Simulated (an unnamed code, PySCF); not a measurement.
Reaction (SMILES): OCl (HOCl) -> [O]Cl + H atom (the H-O bond at the site shown breaks; other sites are not compared here)
Geometries: B3LYP-D3(BJ)/def2-TZVP minima from the unnamed code.
Geometry of the first species:
```
O
H 1 0.9686
Cl 1 1.7015 2 103.27
```
Charge 0, spin multiplicity 1.

Property: bond dissociation energy (enthalpy at 298 K, with B3LYP-D3(BJ) rigid-rotor harmonic-oscillator terms from PySCF), in kcal/mol. Cores are frozen in the correlated levels unless marked. Open shells are spin-unrestricted. No spin-orbit coupling. Non-relativistic. CBS marks a two-point X^-3 extrapolation of the correlation energy; Hartree-Fock from the larger set. [CCSD(T)-MP2]/basis is that difference in the basis named.

From measured enthalpies of formation at 298 K: 94.7 kcal/mol (OCl (HOCl) -18.4, ATcT 1.112; [O]Cl 24.2, G2/97 table; H atom 52.1, ATcT 1.112). It holds spin-orbit effects, which the calculations lack, and core correlation, which the frozen-core levels lack. This is an older compilation, not checked against later work.

```
level                                                                 program  bond dissociation energy (kcal/mol)  error against measurement
-------------------------------------------------------------  --------------  -----------------------------------  -------------------------
PBE-D3(BJ)/def2-TZVPD                                         unnamed + dftd3                                 87.9                       -6.8
B2GP-PLYP-D3(BJ)/def2-TZVPD                                   unnamed + dftd3                                 92.7                       -2.0
B2PLYP/def2-TZVPD                                                     unnamed                                 91.5                       -3.2
RPA@PBE/cc-pV(T+d)Z                                                   unnamed                                 89.2                       -5.5
MP2/aug-cc-pV(Q+d)Z                                                   unnamed                                102.6                        7.9
RI-MP2/def2-TZVPPD                                                    unnamed                                101.1                        6.4
SCS-MP2/6-31G*                                                        unnamed                                 90.4                       -4.3
SCS-MP2/cc-pV(D+d)Z                                                   unnamed                                 96.1                        1.4
CCSD/CBS(cc-pV(T+d)Z,cc-pV(Q+d)Z)                                     unnamed                                 95.3                        0.6
CCSD(T)/cc-pwCVTZ                                                     unnamed                                 93.9                       -0.8
CCSD(T)/def2-QZVPPD                                                   unnamed                                 95.3                        0.6
RI-MP2/CBS(cc-pV(T+d)Z,cc-pV(Q+d)Z)+[CCSD(T)-MP2]/cc-pV(D+d)Z         unnamed                                 98.5                        3.8
RI-MP2/CBS(cc-pV(T+d)Z,cc-pV(Q+d)Z)+[CCSD(T)-MP2]/cc-pV(T+d)Z         unnamed                                 97.0                        2.3
RI-MP2/CBS(def2-TZVPP,def2-QZVPP)+[CCSD(T)-MP2]/def2-QZVPP            unnamed                                 96.5                        1.8
CCSD(T)/CBS(aug-cc-pV(T+d)Z,aug-cc-pV(Q+d)Z)                          unnamed                                 96.0                        1.3
```
